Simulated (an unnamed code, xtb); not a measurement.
# Relaxing a trial structure of C2F2O−

The starting geometry of this gas-phase doublet has its atoms placed at random.

```xyz
5

C     0.3481    0.3883   -0.7490
C    -0.4216   -0.2750   -1.9520
F     0.2115    1.6574    0.3536
F    -0.2407   -1.2152   -1.1244
O     1.0427   -0.3827    0.4278
```

Task: One run relaxed it with r2SCAN-D4/def2-SVPD. What is a likely outcome?

Result: It ends as a structure given below by its coordinates. Distances that change by over a tenth: C1–O5 (1.57 → 1.22 Å), C2–F4 (1.27 → 1.41 Å). Contacts that close: C1–F3 (1.69 → 1.42 Å).

The energy falls by 6.87 eV over 12 steps:

```json
{"step": "1", "E − E(last) (eV)": "6.873"}
{"step": "2", "E − E(last) (eV)": "2.723"}
{"step": "3", "E − E(last) (eV)": "2.635"}
{"step": "5", "E − E(last) (eV)": "0.095"}
{"step": "6", "E − E(last) (eV)": "0.049"}
{"step": "7", "E − E(last) (eV)": "0.021"}
{"step": "8", "E − E(last) (eV)": "0.001"}
{"step": "10", "E − E(last) (eV)": "0.000"}
{"step": "11", "E − E(last) (eV)": "0.000"}
{"step": "12", "E − E(last) (eV)": "0.000"}
```

Final geometry (Å):

```xyz
5

C     0.3585    0.3008   -0.3270
C    -0.4827   -0.0640   -1.4544
F     0.2344    1.6923   -0.0891
F    -0.2785   -1.4552   -1.5915
O     1.1083   -0.3011    0.4180
```

From the same start GFN2-xTB reaches the same bonding as this run.

From so rough a start the end depends on the optimiser's path, so another program may land elsewhere. The end wasn't checked by frequencies. Open shells are spin-unrestricted. Run with the unnamed code, 78 s on 2 threads of Arm Neoverse V1, with other jobs on the host.
